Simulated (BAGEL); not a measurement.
# PBE0/6-311+G(d,p) (density fitting with qzvpp-jkfit) run of BSiH5Cl− (SMILES [BH3-][SiH2]Cl)

Aim: the energy change on altering one bond length of BSiH5Cl− at PBE0/6-311+G** (density fitting with qzvpp-jkfit), from 2 runs. 

The results are computed with BAGEL 1.2.2.

2 further runs of the same task are left out: 1 that didn't finish, 1 set aside as unsound or not needed.

### Step 1. The system as given

BSiH5Cl−: 8 atoms, total charge -1, spin state singlet. As SMILES, `[BH3-][SiH2]Cl`. The shape is that of a GFN2-xTB optimisation.

Bond lengths: B1–Si2 1.964 Å, Si2–Cl3 2.144 Å, B1–H4 1.217 Å, B1–H5 1.217 Å, B1–H6 1.227 Å, Si2–H7 1.493 Å, Si2–H8 1.494 Å. Some angles: B1–Si2–Cl3 119.7°, B1–Si2–H7 121.7°, B1–Si2–H8 121.7°, Cl3–Si2–H7 94.9°, Cl3–Si2–H8 94.9°, Si2–B1–H4 112.3°, Si2–B1–H5 112.4°, Si2–B1–H6 105.9°, H7–Si2–H8 97.4°, H4–B1–H5 109.2°.

### Step 2. The energy at PBE0/6-311+G(d,p) (density fitting with qzvpp-jkfit)

dft.json

```json
{ "bagel" : [

{
  "title" : "molecule",
  "basis" : "6-311+gss.json",
  "df_basis" : "qzvpp-jkfit",
  "angstrom" : true,
  "geometry" : [
    { "atom" : "B", "xyz" : [    0.867510,    0.762590,    0.000560 ] },
    { "atom" : "Si", "xyz" : [   -0.677200,   -0.448850,    0.041550 ] },
    { "atom" : "Cl", "xyz" : [   -0.450770,   -2.482050,   -0.598760 ] },
    { "atom" : "H", "xyz" : [    1.298070,    0.924190,   -1.126120 ] },
    { "atom" : "H", "xyz" : [    1.771250,    0.386630,    0.723660 ] },
    { "atom" : "H", "xyz" : [    0.460270,    1.842490,    0.418370 ] },
    { "atom" : "H", "xyz" : [   -1.370130,   -0.792710,    1.318910 ] },
    { "atom" : "H", "xyz" : [   -1.899000,   -0.192280,   -0.778170 ] }
  ]
},
{ "title" : "ks", "xc_func" : "pbe0", "charge" : -1 },
{ "title" : "print", "file" : "orbitals.molden", "orbitals" : true }

]}
```

The basis set 6-311+G** is read from a file made from the Basis Set Exchange's data (not shown).

Started as:

```sh
$ BAGEL_NUM_THREADS=1 BAGEL dft.json > dft.out
```

What it wrote:

```text
* using 1 threads per process

  ===============================================================
  ===============================================================

  *** Geometry ***

  { "atom" : "B", "xyz" : [      1.639356,      1.441086,      0.001058 ] },
  { "atom" : "Si", "xyz" : [     -1.279723,     -0.848204,      0.078518 ] },
  { "atom" : "Cl", "xyz" : [     -0.851832,     -4.690395,     -1.131492 ] },
  { "atom" : "H", "xyz" : [      2.452997,      1.746466,     -2.128058 ] },
  { "atom" : "H", "xyz" : [      3.347177,      0.730625,      1.367519 ] },
  { "atom" : "H", "xyz" : [      0.869784,      3.481801,      0.790605 ] },
  { "atom" : "H", "xyz" : [     -2.589170,     -1.498005,      2.492379 ] },
  { "atom" : "H", "xyz" : [     -3.588590,     -0.363357,     -1.470528 ] },

  Number of auxiliary basis functions:      421

  Since a DF basis is specified, we compute 2- and 3-index integrals:
    o Being stored without compression. Storage requirement is 0.042 GB

  Number of basis functions:      112
  Number of electrons      :       41

    * METHOD: MOLECULE                             0.19

  *** Kohn-Sham DFT ***

    * Removing 13668 points whose weight is below 1.00e-10
    * Grid points: 105580

  === Nuclear Repulsion ===
   132.0496755985

       - DIIS with orbital gradients will be used.

  === KS iteration (pbe0 / 6-311+gss.json) ===
      0       -669.61010821          0.26822072           0.49
      1       -497.68916301          0.22776623           0.48
      2       -669.85133064          0.21657122           0.48
      3       -739.49370404          0.15654406           0.48
      4       -729.94458136          0.13603135           0.49
      5       -762.27972704          0.11117782           0.48
      6       -777.03581868          0.02241027           0.48
      7       -777.28963448          0.01068879           0.48
      8       -777.33967849          0.00359951           0.48
      9       -777.34556551          0.00074377           0.48
     10       -777.34587277          0.00010752           0.48
     11       -777.34587827          0.00002424           0.48
     12       -777.34587861          0.00000658           0.48
     13       -777.34587863          0.00000155           0.48
     14       -777.34587863          0.00000041           0.48
     15       -777.34587863          0.00000015           0.48
     16       -777.34587863          0.00000005           0.48
     17       -777.34587863          0.00000001           0.47
    * SCF iteration converged.

    * Permanent dipole moment:
           (    1.021973,     1.254830,     0.103031) a.u.

    * METHOD: KS                                   9.20

    * METHOD: PRINT                                0.02

  ===============================================================
```

Wall time 9.6 s (1 thread of Arm Neoverse V2, shared host); peak memory 0.53 GiB.

### Step 3. The distorted shape

job.json

```json
{ "bagel": [

{
  "title": "molecule",
  "basis": "6-311+gss.json",
  "df_basis": "qzvpp-jkfit",
  "angstrom": true,
  "geometry": [
    { "atom": "B", "xyz": [       2.721134,       2.216296,      -0.048627 ] },
    { "atom": "Si", "xyz": [      -0.677200,      -0.448850,       0.041550 ] },
    { "atom": "Cl", "xyz": [      -0.450770,      -2.482050,      -0.598760 ] },
    { "atom": "H", "xyz": [       3.151694,       2.377896,      -1.175307 ] },
    { "atom": "H", "xyz": [       3.624874,       1.840336,       0.674473 ] },
    { "atom": "H", "xyz": [       2.313894,       3.296196,       0.369183 ] },
    { "atom": "H", "xyz": [      -1.370130,      -0.792710,       1.318910 ] },
    { "atom": "H", "xyz": [      -1.899000,      -0.192280,      -0.778170 ] }
  ]
},

{
  "title": "ks",
  "xc_func": "pbe0",
  "charge": -1
},

{
  "title": "print",
  "file": "orbitals.molden",
  "orbitals": true
}

]}
```

The basis set 6-311+G** is read from a file made from the Basis Set Exchange's data (not shown).

Started as:

```sh
$ BAGEL_NUM_THREADS=1 BAGEL job.json > job.out
```

What it wrote:

```text
* using 1 threads per process

  ===============================================================
  ===============================================================

  *** Geometry ***

  { "atom" : "B", "xyz" : [      5.142198,      4.188192,     -0.091892 ] },
  { "atom" : "Si", "xyz" : [     -1.279723,     -0.848204,      0.078518 ] },
  { "atom" : "Cl", "xyz" : [     -0.851832,     -4.690395,     -1.131492 ] },
  { "atom" : "H", "xyz" : [      5.955838,      4.493572,     -2.221008 ] },
  { "atom" : "H", "xyz" : [      6.850019,      3.477731,      1.274569 ] },
  { "atom" : "H", "xyz" : [      4.372626,      6.228908,      0.697655 ] },
  { "atom" : "H", "xyz" : [     -2.589170,     -1.498005,      2.492379 ] },
  { "atom" : "H", "xyz" : [     -3.588590,     -0.363357,     -1.470528 ] },

  Number of auxiliary basis functions:      421

  Since a DF basis is specified, we compute 2- and 3-index integrals:
    o Being stored without compression. Storage requirement is 0.042 GB

  Number of basis functions:      112
  Number of electrons      :       41

    * METHOD: MOLECULE                             0.18

  *** Kohn-Sham DFT ***

    * Removing 11304 points whose weight is below 1.00e-10
    * Grid points: 107944

  === Nuclear Repulsion ===
   109.7764355199

       - DIIS with orbital gradients will be used.

  === KS iteration (pbe0 / 6-311+gss.json) ===
      0       -666.23176001          0.26424527           0.49
      1       -430.83800770          0.19490460           0.48
      2       -671.33818257          0.21809723           0.47
      3       -747.19968398          0.12750146           0.47
      4       -759.44225401          0.08715559           0.47
      5       -768.72837888          0.06348915           0.47
      6       -760.69084242          0.07621308           0.47
      7       -775.67639068          0.04004474           0.47
      8       -777.06987502          0.01570433           0.47
      9       -777.21020602          0.00430660           0.48
     10       -777.23130591          0.00168621           0.48
     11       -777.23251741          0.00153921           0.48
     12       -777.23435156          0.00020453           0.48
     13       -777.23437620          0.00005225           0.47
     14       -777.23437813          0.00000688           0.48
     15       -777.23437816          0.00000389           0.47
     16       -777.23437817          0.00000129           0.47
     17       -777.23437817          0.00000033           0.47
     18       -777.23437817          0.00000007           0.47
     19       -777.23437817          0.00000002           0.47
     20       -777.23437817          0.00000001           0.48
     21       -777.23437817          0.00000000           0.48
    * SCF iteration converged.

    * Permanent dipole moment:
           (    0.506664,     0.798458,     0.101230) a.u.

    * METHOD: KS                                  10.99

    * METHOD: PRINT                                0.02

  ===============================================================
```

Run time: 11 s. Hardware: 1 thread of Arm Neoverse V2, shared host; peak memory 0.54 GiB.

### Step 4. Outcome

Level: PBE0/6-311+G** (density fitting with qzvpp-jkfit).

| quantity | value |
| --- | --- |
| first shape: total energy | -777.34588 Eh |
| first shape: HOMO energy | -2.69 eV |
| first shape: LUMO energy | 3.78 eV |
| first shape: HOMO–LUMO gap (to an unbound level, set by the basis) | 6.47 eV |
| distorted shape: total energy | -777.23438 Eh |
| distorted shape: HOMO energy | -1.10 eV |
| distorted shape: LUMO energy | 1.36 eV |
| distorted shape: HOMO–LUMO gap (to an unbound level, set by the basis) | 2.46 eV |
| energy change with the B1–Si2 bond stretched from 1.964 to 4.320 Å | 3.034 eV |

With the B1–Si2 bond stretched from 1.964 to 4.320 Å the energy rises by 3.03 eV (293 kJ/mol). The first shape isn't relaxed at this level, so the change isn't measured from a minimum.
